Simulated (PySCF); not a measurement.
**wB97X-V/STO-3G run of N2 (nitrogen)**

Aim: the energy change on altering one bond length of N2 (nitrogen) at wB97X-V/STO-3G, from 2 runs. 

The calculation is run with PySCF 2.14.0.

15 further runs of the same task are left out: 6 that didn't finish, 9 set aside as unsound or not needed.

### Step 1. The system as given

The species is N2 (2 atoms), meant as a singlet with charge 0. SMILES: `N#N`. The coordinates come from a PBE0-D4/def2-TZVP relaxation.

Bond lengths: N1–N2 1.090 Å.

### Step 2. A single-point energy at wB97X-V/STO-3G

Contents of geometry.xyz:

```xyz
2

N      0.465500    -0.150300     0.239800
N     -0.465500     0.150300    -0.239800
```

Contents of input.py:

```python
from pyscf import gto, dft

mol = gto.M(
    atom='geometry.xyz',
    basis='sto-3g',
    charge=0,
    max_memory=1860,
    spin=0,
    verbose=3,
)

myscf = dft.RKS(mol)
myscf.xc = 'wb97x-v'
myscf.grids.level = 5
myscf.conv_tol = 1e-10
myscf.nlcgrids.level = 1
myscf.kernel()
if not myscf.converged:
    myscf = myscf.newton().run(myscf.mo_coeff, myscf.mo_occ)

e_final = myscf.e_tot
print('E = %.10f Eh' % e_final)
```

Started as:

```console
$ OMP_NUM_THREADS=1 python input.py
```

Log:

```text
converged SCF energy = -108.026846286559
E = -108.0268462866 Eh
```

It took 3.3 s on 1 thread of Arm Neoverse V1, shared host; peak memory 0.15 GiB.

### Step 3. The distorted shape

Contents of calc.py:

```python
from pyscf import gto, dft

molecule = gto.Mole()
molecule.atom = 'N 0.651726 -0.210428 0.335733; N -0.465500 0.150300 -0.239800'
molecule.max_memory = 1860
molecule.charge = 0
molecule.basis = 'sto-3g'
molecule.verbose = 3
molecule.build()

mf = dft.RKS(molecule, xc='wb97x-v')
mf.conv_tol = 1e-10
mf.nlcgrids.level = 1
mf.grids.level = 5
mf.kernel()
if not mf.converged:
    mf = mf.newton().run(mf.mo_coeff, mf.mo_occ)

energy = mf.e_tot
print('E = %.10f Eh' % energy)
```

Started as:

```console
$ OMP_NUM_THREADS=1 python calc.py
```

Log:

```text
converged SCF energy = -108.012490836023
E = -108.0124908360 Eh
```

Run time: 3.3 s. Hardware: 1 thread of Arm Neoverse V1, shared host; peak memory 0.15 GiB.

### Step 4. Summary of results

At wB97X-V/STO-3G:

```
                                                         quantity          value
                                        first shape: total energy  -108.02685 Eh
                                       first shape: dipole moment         0.00 D
                                         first shape: HOMO energy      -12.37 eV
                                         first shape: LUMO energy        4.68 eV
                                       first shape: HOMO–LUMO gap       17.06 eV
                                    distorted shape: total energy  -108.01249 Eh
                                   distorted shape: dipole moment         0.00 D
                                     distorted shape: HOMO energy      -11.39 eV
                                     distorted shape: LUMO energy        2.99 eV
                                   distorted shape: HOMO–LUMO gap       14.38 eV
energy change with the N1–N2 bond stretched from 1.090 to 1.308 Å       0.391 eV
```

What this shows: With the N1–N2 bond stretched from 1.090 to 1.308 Å the energy rises by 0.39 eV (37.7 kJ/mol). The first shape isn't relaxed at this level, so the change isn't measured from a minimum. The minimal basis adds a large error of its own.
